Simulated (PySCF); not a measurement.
Species: nitrosyl chloride, ClNO.
Atom-mapped SMILES: `[O:1]=[N:2][Cl:3]`

Structure used (PBE0-D3(BJ)/def2-SVP), in Å, numbered top down from 1:
```xyz
3
ClNO angstrom
O     -1.1402   -0.3141   -0.0031
N     -0.3434    0.4874   -0.0145
Cl     1.4896   -0.2082   -0.0016
```

Method used: core-valence-separated Tamm–Dancoff BHandHLYP/aug-pcX-1 (def2-SVPD on Cl) in PySCF, non-relativistic, gas phase, PBE0-D3(BJ)/def2-SVP geometry.

Computed nitrogen K-edge spectrum, Gaussian lines of 0.3 eV full width, highest printed point 100; it ends one width below the last computed root. No empirical shift is added; at this level the pattern usually sits a few eV under experiment.

```json
{"photon energy (eV)": "397.4", "absorption": "18"}
{"photon energy (eV)": "397.6", "absorption": "100"}
{"photon energy (eV)": "397.8", "absorption": "48"}
{"photon energy (eV)": "398.0", "absorption": "2"}
{"photon energy (eV)": "398.2", "absorption": "0"}
{"photon energy (eV)": "398.4", "absorption": "0"}
{"photon energy (eV)": "398.6", "absorption": "0"}
{"photon energy (eV)": "398.8", "absorption": "0"}
{"photon energy (eV)": "399.0", "absorption": "0"}
{"photon energy (eV)": "399.2", "absorption": "0"}
{"photon energy (eV)": "399.4", "absorption": "1"}
{"photon energy (eV)": "399.6", "absorption": "41"}
{"photon energy (eV)": "399.8", "absorption": "100"}
{"photon energy (eV)": "400.0", "absorption": "21"}
{"photon energy (eV)": "400.2", "absorption": "0"}
{"photon energy (eV)": "400.4", "absorption": "0"}
{"photon energy (eV)": "400.6", "absorption": "0"}
{"photon energy (eV)": "400.8", "absorption": "0"}
{"photon energy (eV)": "401.0", "absorption": "0"}
{"photon energy (eV)": "401.2", "absorption": "0"}
{"photon energy (eV)": "401.4", "absorption": "0"}
{"photon energy (eV)": "401.6", "absorption": "0"}
{"photon energy (eV)": "401.8", "absorption": "0"}
{"photon energy (eV)": "402.0", "absorption": "0"}
{"photon energy (eV)": "402.2", "absorption": "0"}
{"photon energy (eV)": "402.4", "absorption": "0"}
{"photon energy (eV)": "402.6", "absorption": "0"}
{"photon energy (eV)": "402.8", "absorption": "0"}
{"photon energy (eV)": "403.0", "absorption": "0"}
{"photon energy (eV)": "403.2", "absorption": "0"}
{"photon energy (eV)": "403.4", "absorption": "0"}
{"photon energy (eV)": "403.6", "absorption": "0"}
{"photon energy (eV)": "403.8", "absorption": "0"}
{"photon energy (eV)": "404.0", "absorption": "0"}
{"photon energy (eV)": "404.2", "absorption": "0"}
{"photon energy (eV)": "404.4", "absorption": "0"}
{"photon energy (eV)": "404.6", "absorption": "0"}
{"photon energy (eV)": "404.8", "absorption": "0"}
{"photon energy (eV)": "405.0", "absorption": "0"}
{"photon energy (eV)": "405.2", "absorption": "0"}
{"photon energy (eV)": "405.4", "absorption": "0"}
{"photon energy (eV)": "405.6", "absorption": "0"}
{"photon energy (eV)": "405.8", "absorption": "0"}
{"photon energy (eV)": "406.0", "absorption": "0"}
{"photon energy (eV)": "406.2", "absorption": "0"}
{"photon energy (eV)": "406.4", "absorption": "0"}
{"photon energy (eV)": "406.6", "absorption": "0"}
{"photon energy (eV)": "406.8", "absorption": "0"}
{"photon energy (eV)": "407.0", "absorption": "0"}
{"photon energy (eV)": "407.2", "absorption": "0"}
{"photon energy (eV)": "407.4", "absorption": "0"}
{"photon energy (eV)": "407.6", "absorption": "6"}
{"photon energy (eV)": "407.8", "absorption": "7"}
{"photon energy (eV)": "408.0", "absorption": "1"}
{"photon energy (eV)": "408.2", "absorption": "0"}
{"photon energy (eV)": "408.4", "absorption": "0"}
{"photon energy (eV)": "408.6", "absorption": "0"}
{"photon energy (eV)": "408.8", "absorption": "1"}
{"photon energy (eV)": "409.0", "absorption": "6"}
{"photon energy (eV)": "409.2", "absorption": "3"}
{"photon energy (eV)": "409.4", "absorption": "0"}
{"photon energy (eV)": "409.6", "absorption": "0"}
{"photon energy (eV)": "409.8", "absorption": "0"}
{"photon energy (eV)": "410.0", "absorption": "0"}
{"photon energy (eV)": "410.2", "absorption": "0"}
{"photon energy (eV)": "410.4", "absorption": "0"}
{"photon energy (eV)": "410.6", "absorption": "0"}
```

**Question.** Where are the maxima, and which lines make them up?

**Answer.** 4 maxima:
- 397.6 eV: N2 (nitrogen bonded to Cl and O), 397.64 eV, f = 0.087, 1s→π*, 100 % of the height at the exact maximum
- 399.8 eV: N2 (nitrogen bonded to Cl and O), 399.77 eV, f = 0.084, 100 % of the height at the exact maximum
- 407.7 eV: N2 (nitrogen bonded to Cl and O), 407.72 eV, f = 0.007, 100 % of the height at the exact maximum
- 409.0 eV: N2 (nitrogen bonded to Cl and O), 409.07 eV, f = 0.003, 66 % of the height at the exact maximum; N2 (nitrogen bonded to Cl and O), 409.01 eV, f = 0.002, 34 % of the height at the exact maximum

Roots within 0.03 eV on the same or equivalent atoms count as one line; shares under 12 % aren't listed.

Vibrational structure and lifetime widths aren't in the curve. The ionisation threshold wasn't computed; near and above it a finite basis only mimics Rydberg series and continuum.

The PySCF run behind this (3 atoms in its input) took 1.3 s (wall time) on one thread of Arm Neoverse V2, with a peak memory of 0.38 GiB. The host was shared with other jobs.
